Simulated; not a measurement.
# Trigonal (grey) selenium under LDA: how the plane-wave cutoff moves the result, part 2 of 2

A convergence test of the plane-wave cutoff. The geometry was relaxed under LDA beforehand and stays fixed; 8 values are run, from 150 to 800 eV. Wanted are the values from which on the energy stays within 10 and 1 meV/atom, and the pressure within 0.5 GPa, of the last run. Within the series other settings stay, but some runs also write fields, which adds to their time. Spin polarisation is left out.

DFT LDA, plane waves with PAW, scalar-relativistic. Earlier steps stand in the parts before.

### Step 7. Cutoff 350 eV

The run at 350 eV.

Input file input.yaml:

```yaml
crystal:
  lattice:
    - [3.9534579885, 0.0, 0.0]
    - [-1.9767289943, 3.4237950508, 0.0]
    - [0.0, 0.0, 5.1205317866]
  atoms:
    - { symbol: Se, position: [0.2543546533, 1.0, 0.3333333333] }
    - { symbol: Se, position: [1.0, 0.2543546533, 0.6666666667] }
    - { symbol: Se, position: [0.7456453467, 0.7456453467, 1.0] }
hamiltonian:
  xc: lda
  pseudopotentials:
    kind: paw
    paw:
      Se: "pseudopotentials/Se.paw"
basis:
  ecutwfc: 350
  fft_grid_basis: typed
kpoints:
  mp_grid: { grid: [9, 9, 6], shift: [0, 0, 0] }
magnetization:
  spin_polarized: false
scf:
  occupations: { method: fermi_dirac, width: 0.05 }
  lower_state_search: "off"
output:
  stress: true
```

On the command line:

```bash
$ dft run input.yaml --threads 2 --pin off --max-ram 5120MiB --backend cpu --events-out ev --progress --plain --runs-dir out
```

What it wrote, shortened:

```text
Warning: basis.ecutwfc = 350 eV is below the records' recommended 420 eV, and the density's cutoff is lower with it unless basis.ecutrho_ratio is high enough to keep the records' density cutoff: compare with a run at a higher cutoff
Warning: <dir> the record states the generating functional pbe (its physics header spells it `PBE`), which answers neither for hamiltonian.xc's functional nor for the lda family's — results may be inconsistent (PPs are generated against a specific XC)
Warning: RAYON_NUM_THREADS=2 ignored (pool sized by the plan → 2); use --threads N
[...]
Pseudopotentials: kind: paw
Pseudopotential: Se, paw, valence charge 16, recommended cutoff 420 eV (normal), <dir>
Functional definition: SPW92
[...]
Crystal: 3 atoms, lattice volume = 69.311 Å³
Basis set: ecut = 350 eV, 1011 PW (Γ)
Bands: 28, of which v1, the nominal top of the filled ones, is band 24 counted from 1 (23 counted from 0)
Symmetry: 6 space group operations
Space group: P3121 (ITA 152), of the structure as read, at distance tolerance 4.1e-5 Å
k-points: 62 of 486 (time reversal used)
[...]
SCF iter   1: F=—  HF=-16149.775409 eV  |F-HF|=—  |Δ(HF+E_count)|=         —  Δρ=5.39e-3  dr2=9.60e-3  ethr=1.77e-3  ⟨swp⟩=6.0  Hψ=7132  notcnv=0
[...]
SCF iter   6: F=-16149.772033 eV  HF=-16149.772033 eV  |F-HF|=1.50e-9  |Δ(HF+E_count)|=   9.95e-8  Δρ=5.32e-6  dr2=2.51e-8  ethr=2.08e-10  ⟨swp⟩=4.2  Hψ=6546  notcnv=0
[...]
SCF converged after 6 iterations
Free energy (F): -16149.772033 eV
[...]
E sigma→0 (E₀):  -16149.771893 eV
Entropy (-TS):   -0.000280 eV (-0.093 meV/atom)
Fermi energy:    9.219742 eV
[...]
--- Stress (GPa, compression-positive) ---
       -0.037232       0.000000      -0.000000
        0.000000      -0.037232      -0.000000
       -0.000000      -0.000000      -0.042173
  P = ⅓ Tr σ = -0.0389 GPa (-0.389 kbar)
```

Run time: 2 s. Hardware: 2 threads of Intel Xeon Platinum 8488C (Sapphire Rapids), shared host; peak memory 0.39 GiB.

### Step 8. Cutoff 500 eV

The run at 500 eV.

Edit input.yaml of step 7 so:

```diff
@@ -16,3 +16,3 @@
 basis:
-  ecutwfc: 350
+  ecutwfc: 500
   fft_grid_basis: typed
```

On the command line:

```bash
$ dft run input.yaml --threads 2 --pin off --max-ram 5120MiB --backend cpu --events-out ev --progress --plain --runs-dir out
```

What it wrote, shortened:

```text
Warning: <dir> the record states the generating functional pbe (its physics header spells it `PBE`), which answers neither for hamiltonian.xc's functional nor for the lda family's — results may be inconsistent (PPs are generated against a specific XC)
Warning: RAYON_NUM_THREADS=2 ignored (pool sized by the plan → 2); use --threads N
[...]
Pseudopotentials: kind: paw
Pseudopotential: Se, paw, valence charge 16, recommended cutoff 420 eV (normal), <dir>
Functional definition: SPW92
[...]
Crystal: 3 atoms, lattice volume = 69.311 Å³
Basis set: ecut = 500 eV, 1753 PW (Γ)
Bands: 28, of which v1, the nominal top of the filled ones, is band 24 counted from 1 (23 counted from 0)
Symmetry: 6 space group operations
Space group: P3121 (ITA 152), of the structure as read, at distance tolerance 4.1e-5 Å
k-points: 62 of 486 (time reversal used)
[...]
SCF iter   1: F=—  HF=-16149.782931 eV  |F-HF|=—  |Δ(HF+E_count)|=         —  Δρ=5.56e-3  dr2=1.00e-2  ethr=1.77e-3  ⟨swp⟩=5.8  Hψ=7228  notcnv=0
[...]
SCF iter   6: F=-16149.779302 eV  HF=-16149.779302 eV  |F-HF|=6.90e-9  |Δ(HF+E_count)|=   2.11e-7  Δρ=5.57e-6  dr2=2.71e-8  ethr=2.08e-10  ⟨swp⟩=4.0  Hψ=5472  notcnv=0
[...]
SCF converged after 6 iterations
Free energy (F): -16149.779302 eV
[...]
E sigma→0 (E₀):  -16149.779163 eV
Entropy (-TS):   -0.000279 eV (-0.093 meV/atom)
Fermi energy:    9.219542 eV
[...]
--- Stress (GPa, compression-positive) ---
       -0.039815       0.000000      -0.000000
        0.000000      -0.039815      -0.000000
       -0.000000      -0.000000      -0.048991
  P = ⅓ Tr σ = -0.0429 GPa (-0.429 kbar)
```

Wall time 3.1 s (2 threads of Intel Xeon Platinum 8488C (Sapphire Rapids), shared host); peak memory 0.44 GiB.

### Step 9. Cutoff 600 eV

The run at 600 eV.

Edit input.yaml of step 8 so:

```diff
@@ -16,3 +16,3 @@
 basis:
-  ecutwfc: 500
+  ecutwfc: 600
   fft_grid_basis: typed
@@ -27 +27,5 @@
   stress: true
+  write_density: true
+  write_potential: true
+  elf: true
+  volumetric_format: npy
```

On the command line:

```bash
$ dft run input.yaml --threads 2 --pin off --max-ram 5120MiB --backend cpu --events-out ev --progress --plain --runs-dir out
```

What it wrote, shortened:

```text
Warning: <dir> the record states the generating functional pbe (its physics header spells it `PBE`), which answers neither for hamiltonian.xc's functional nor for the lda family's — results may be inconsistent (PPs are generated against a specific XC)
Warning: RAYON_NUM_THREADS=2 ignored (pool sized by the plan → 2); use --threads N
[...]
Pseudopotentials: kind: paw
Pseudopotential: Se, paw, valence charge 16, recommended cutoff 420 eV (normal), <dir>
Functional definition: SPW92
[...]
Crystal: 3 atoms, lattice volume = 69.311 Å³
Basis set: ecut = 600 eV, 2259 PW (Γ)
Bands: 29, of which v1, the nominal top of the filled ones, is band 24 counted from 1 (23 counted from 0)
Symmetry: 6 space group operations
Space group: P3121 (ITA 152), of the structure as read, at distance tolerance 4.1e-5 Å
k-points: 62 of 486 (time reversal used)
[...]
SCF iter   1: F=—  HF=-16149.783837 eV  |F-HF|=—  |Δ(HF+E_count)|=         —  Δρ=5.57e-3  dr2=1.00e-2  ethr=1.77e-3  ⟨swp⟩=6.0  Hψ=7697  notcnv=0
[...]
SCF iter   6: F=-16149.780194 eV  HF=-16149.780194 eV  |F-HF|=7.01e-9  |Δ(HF+E_count)|=   1.75e-7  Δρ=5.70e-6  dr2=2.69e-8  ethr=2.08e-10  ⟨swp⟩=8.7  Hψ=10003  notcnv=0
[...]
SCF converged after 6 iterations
Free energy (F): -16149.780194 eV
[...]
E sigma→0 (E₀):  -16149.780054 eV
Entropy (-TS):   -0.000279 eV (-0.093 meV/atom)
Fermi energy:    9.219468 eV
[...]
--- Stress (GPa, compression-positive) ---
       -0.043050       0.000000      -0.000000
        0.000000      -0.043050      -0.000000
       -0.000000      -0.000000      -0.052324
  P = ⅓ Tr σ = -0.0461 GPa (-0.461 kbar)
--- Band table (eV; the first three rows and the last of 62) ---
[...]
```

It took 6.4 s on 2 threads of Intel Xeon Platinum 8488C (Sapphire Rapids), shared host; peak memory 0.49 GiB.

### Step 10. Cutoff 800 eV

The run at 800 eV.

Edit input.yaml of step 9 so:

```diff
@@ -16,3 +16,3 @@
 basis:
-  ecutwfc: 600
+  ecutwfc: 800
   fft_grid_basis: typed
```

On the command line:

```bash
$ dft run input.yaml --threads 2 --pin off --max-ram 5120MiB --backend cpu --events-out ev --progress --plain --runs-dir out
```

What it wrote, shortened:

```text
Warning: <dir> the record states the generating functional pbe (its physics header spells it `PBE`), which answers neither for hamiltonian.xc's functional nor for the lda family's — results may be inconsistent (PPs are generated against a specific XC)
Warning: RAYON_NUM_THREADS=2 ignored (pool sized by the plan → 2); use --threads N
[...]
Pseudopotentials: kind: paw
Pseudopotential: Se, paw, valence charge 16, recommended cutoff 420 eV (normal), <dir>
Functional definition: SPW92
[...]
Crystal: 3 atoms, lattice volume = 69.311 Å³
Basis set: ecut = 800 eV, 3521 PW (Γ)
Bands: 29, of which v1, the nominal top of the filled ones, is band 24 counted from 1 (23 counted from 0)
Symmetry: 6 space group operations
Space group: P3121 (ITA 152), of the structure as read, at distance tolerance 4.1e-5 Å
k-points: 62 of 486 (time reversal used)
[...]
SCF iter   1: F=—  HF=-16149.784233 eV  |F-HF|=—  |Δ(HF+E_count)|=         —  Δρ=5.58e-3  dr2=1.01e-2  ethr=1.77e-3  ⟨swp⟩=6.0  Hψ=7720  notcnv=0
[...]
SCF iter   6: F=-16149.780630 eV  HF=-16149.780630 eV  |F-HF|=6.26e-9  |Δ(HF+E_count)|=   1.77e-7  Δρ=5.53e-6  dr2=2.52e-8  ethr=2.08e-10  ⟨swp⟩=8.6  Hψ=10172  notcnv=0
[...]
SCF converged after 6 iterations
Free energy (F): -16149.780630 eV
[...]
E sigma→0 (E₀):  -16149.780491 eV
Entropy (-TS):   -0.000279 eV (-0.093 meV/atom)
Fermi energy:    9.219431 eV
[...]
--- Stress (GPa, compression-positive) ---
       -0.044014       0.000000      -0.000000
        0.000000      -0.044014      -0.000000
       -0.000000      -0.000000      -0.054005
  P = ⅓ Tr σ = -0.0473 GPa (-0.473 kbar)
--- Band table (eV; the first three rows and the last of 62) ---
[...]
```

Wall time 8.1 s (2 threads of Intel Xeon Platinum 8488C (Sapphire Rapids), shared host); peak memory 0.59 GiB.

### Step 11. Convergence table

Differences are taken from the run at 800 eV.

| cutoff (eV) | plane waves at Γ | E(σ → 0) (meV/atom) | P (GPa) | SCF cycles | CPU time |
| --- | --- | --- | --- | --- | --- |
| 150 | 287 | 15085.06 | 2.54 | 7 | 1.7 s |
| 200 | 449 | 2902.54 | -0.30 | 7 | 2.2 s |
| 250 | 625 | 382.63 | 0.34 | 6 | 4 s |
| 300 | 855 | 26.86 | -0.04 | 6 | 4.6 s |
| 350 | 1011 | 2.87 | -0.04 | 6 | 3.7 s |
| 500 | 1753 | 0.44 | -0.04 | 6 | 5.9 s |
| 600 | 2259 | 0.15 | -0.05 | 6 | 12 s |
| 800 | 3521 | 0.00 | -0.05 | 6 | 15 s |

### Step 12. Results

What follows sums up all 2 parts.

| quantity | value |
| --- | --- |
| E(σ → 0) stays within 10 meV/atom of 800 eV | from 350 eV on |
| E(σ → 0) stays within 1 meV/atom | from 500 eV on |
| pressure stays within 0.5 GPa | from 200 eV on |
| pressure at 800 eV | -0.05 GPa |
| CPU time, dearest over cheapest | 9 |
| run at the usual settings (mesh 9×9×6 against the series' 9×9×6, 420 eV) | +1.4 meV/atom from 800 eV, -0.04 GPa |

What this shows: The far end, 150 eV, lies +15085 meV/atom and +2.6 GPa from the yardstick. The energy falls at each step up in cutoff, as the variational principle asks. Total energies within 1 meV/atom need 500 eV; differences between like structures often settle sooner. The cell taken over is 15 % smaller than the measured one (27.26 Å³/atom, COD), which weighs on all values here.
